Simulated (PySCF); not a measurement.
# Structure elucidation problem

Molecular formula: C3H4FNO. Simulated spectra:

1H NMR (400 MHz, computed): δ 6.05 (dd, J = 44.6, 1.7 Hz, 1H), 5.57 (br, 1H), 5.31 (dt, J = 12.1, 1.5 Hz, 1H), 4.39 (br, 1H).

13C{1H} NMR (computed): δ 164.8 (d, J = 351.4 Hz), 159.8 (d, J = 28.6 Hz), 106.0 (d, J = 15.3 Hz).

No solvent, one computed conformer, non-relativistic. Geometry from PBE0-D3(BJ)/def2-SVP; J: B3LYP/pcJ-1 (spin–dipole term only in couplings to heteroatoms); shielding tensors at PBE0/pcSseg-1 (GIAO); PySCF 2.14.

References, each an isolated molecule treated in the same way: 1H and 13C against TMS.

What is the structure?

## Answers


- Rings plus π bonds: 2 (no ring in the answer).
- 3 carbon signals for 3 carbons: no two carbons are equivalent.
- Carbon types of the structure: 2 × C, 1 × CH2, leaving 2 H on heteroatoms.
- δC 164.8: α carbon of a C=C–C=O unit; the olefinic region.
- δC 159.8: amide carbonyl carbon; it is a carbonyl in resonance with an O or N lone pair, the region of acids, esters and amides.
- δC 106.0: β carbon of a C=C–C=O unit.
- δH 6.05, 5.31: hydrogen on a β carbon of a C=C–C=O unit; attached to an sp2 carbon and in the plane of the double bond.
- δH 5.57, 4.39: hydrogen on an amide-type nitrogen; exchangeable, gas-phase position.

Structure: `C=C(F)C(N)=O`.

The shifts were computed for this structure.

OH/NH shifts are gas-phase values; hydrogen bonding in solution moves them, usually downfield. The two substituents on the amide-type nitrogen aren't averaged: C–N rotation is slow on the NMR time scale. Common functionals overestimate the size of one-bond C–F couplings by tens of Hz; these are unscaled. Splittings below 1 Hz are ignored in the labels, and close J values are merged. Shifts are as computed. Against solution values, carbons near 30 ppm lie about +2 ppm off and those near 130 ppm about +5 ppm. Of 1211 compounds with measured shifts, 218 miss one by over three times the rms of a fit or turn the order of signals round; such compounds aren't used in these exercises. The C=O carbon of an acid or of an amide with N–H lies up to 10 ppm further downfield in solution, through hydrogen bonding that the calculation lacks.

Wall time of the runs with 10 atoms in the input: PBE0/pcSseg-1 NMR shielding, 13 s; B3LYP/pcJ-1 indirect spin-spin coupling, 28 s. They ran on one thread (processor not recorded). Each time covers all that its run computed.
